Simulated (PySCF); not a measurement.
# C4H4 (1-buten-3-yne) at CCSD(T)/cc-pVDZ

What is the energy change on altering one bond length of C4H4 (1-buten-3-yne) at CCSD(T)/cc-pVDZ? The job is set up through a Python script.

Program for the calculation: PySCF 2.14.0.

1 further run of the same task is left out (set aside as unsound or not needed).

## (1) The molecule

The species is C4H4 (8 atoms), meant as a singlet with charge 0. SMILES: `C#CC=C`. The shape is that of a PBE0-D4/def2-TZVP optimisation.

Bond lengths: C1–C2 1.203 Å, C2–C3 1.418 Å, C3–C4 1.332 Å, C1–H5 1.064 Å, C3–H6 1.087 Å, C4–H7 1.083 Å, C4–H8 1.083 Å. Angles: C1–C2–C3 178.4°, C2–C3–C4 124.2°, C2–C1–H5 179.5°, C2–C3–H6 116.0°, C4–C3–H6 119.8°, C3–C4–H7 120.7°, C3–C4–H8 121.4°, H7–C4–H8 117.8°.

## (2) The energy at CCSD(T)/cc-pVDZ

job.py reads:

```python
from pyscf import gto, scf, cc

system = gto.M(
    atom='''
C     -2.062466     2.986145    -1.690058
C     -0.650746     1.579811    -0.595453
C      1.053163    -0.018859     0.716074
C      0.845898    -2.525165     0.820009
H     -3.320759     4.216338    -2.663342
H      2.607293     0.917916     1.678663
H      2.210261    -3.645792     1.854332
H     -0.682645    -3.510374    -0.120205
''',
    unit='bohr',
    charge=0,
    basis='cc-pvdz',
    verbose=3,
    spin=0,
    max_memory=1860,
)

myscf = scf.RHF(system)
myscf.conv_tol = 1e-10
myscf.kernel()
if not myscf.converged:
    myscf = myscf.newton().run(myscf.mo_coeff, myscf.mo_occ)

mycc = cc.CCSD(myscf, frozen=4)
mycc.kernel()
e_t = mycc.ccsd_t()
etot = mycc.e_tot + e_t
print('E = %.10f Eh' % etot)
```

Started as:

```
$ OMP_NUM_THREADS=1 python job.py
```

Log:

```text
converged SCF energy = -153.721194085557
E(CCSD) = -154.2674972335317  E_corr = -0.5463031479744862
CCSD(T) correction = -0.0226965486346659
E = -154.2901937822 Eh
```

Wall time 14 s (1 thread of Arm Neoverse V2, shared host); peak memory 0.3 GiB.

## (3) The distorted shape, same level

calc.py reads:

```python
from pyscf import gto, cc

mol = gto.Mole()
mol.atom = '''
C     -1.873696     2.801589    -1.544044
C     -0.461976     1.395255    -0.449439
C      1.241934    -0.203416     0.862087
C      1.034669    -2.709722     0.966022
H     -3.320759     4.216338    -2.663342
H      2.796063     0.733359     1.824676
H      2.399032    -3.830348     2.000345
H     -0.493874    -3.694930     0.025808
'''
mol.charge = 0
mol.basis = 'cc-pvdz'
mol.unit = 'bohr'
mol.max_memory = 1860
mol.verbose = 4
mol.build()

mf = mol.RHF()
mf.conv_tol = 1e-10
mf.kernel()
if not mf.converged:
    mf = mf.newton().run(mf.mo_coeff, mf.mo_occ)

mycc = cc.CCSD(mf, frozen=4)
mycc.kernel()
e_t = mycc.ccsd_t()
e_final = mycc.e_tot + e_t
print(f'total energy: {e_final:.8f} hartree')
```

Started as:

```
$ OMP_NUM_THREADS=1 python calc.py
```

Log:

```text
PySCF version 2.14.0

[... 68 lines left out ...]
converged SCF energy = -153.70556096789
[... 12 lines left out ...]
Init t2, MP2 energy = -154.221396275305  E_corr(MP2) -0.515835307415488
[... 12 lines left out ...]
CCSD converged
[... 2 lines left out ...]
total energy: -154.27848259 hartree
```

Wall time 14 s (1 thread of Arm Neoverse V2, shared host); peak memory 0.31 GiB.

## (4) Summary of results

At CCSD(T)/cc-pVDZ, 4 core orbitals frozen:

```
                                                         quantity          value
                                        first shape: total energy  -154.29019 Eh
                first shape: dipole moment (Hartree–Fock density)         0.49 D
                 first shape: HOMO energy (Hartree–Fock orbitals)       -9.32 eV
                 first shape: LUMO energy (Hartree–Fock orbitals)        3.16 eV
               first shape: HOMO–LUMO gap (Hartree–Fock orbitals)       12.48 eV
         first shape: correlation energy (4 core orbitals frozen)     -569.0 mEh
                                      first shape: (T) correction     -22.70 mEh
                                       first shape: T1 diagnostic          0.012
                                    distorted shape: total energy  -154.27848 Eh
            distorted shape: dipole moment (Hartree–Fock density)         0.32 D
             distorted shape: HOMO energy (Hartree–Fock orbitals)       -9.29 eV
             distorted shape: LUMO energy (Hartree–Fock orbitals)        3.20 eV
           distorted shape: HOMO–LUMO gap (Hartree–Fock orbitals)       12.49 eV
     distorted shape: correlation energy (4 core orbitals frozen)     -572.9 mEh
                                  distorted shape: (T) correction     -23.06 mEh
                                   distorted shape: T1 diagnostic          0.012
energy change with the C1–H5 bond stretched from 1.064 to 1.224 Å       0.319 eV
```

**Reading.** With the C1–H5 bond stretched from 1.064 to 1.224 Å the energy rises by 0.32 eV (7.3 kcal/mol). The first shape isn't relaxed at this level, so the change isn't measured from a minimum. Mulliken charges (first shape) of the mean-field density run from -0.33 on C1 to +0.27 on C2. The triples (first shape) make up 4.0 % of the correlation energy. The triples (distorted shape) make up 4.0 % of the correlation energy.
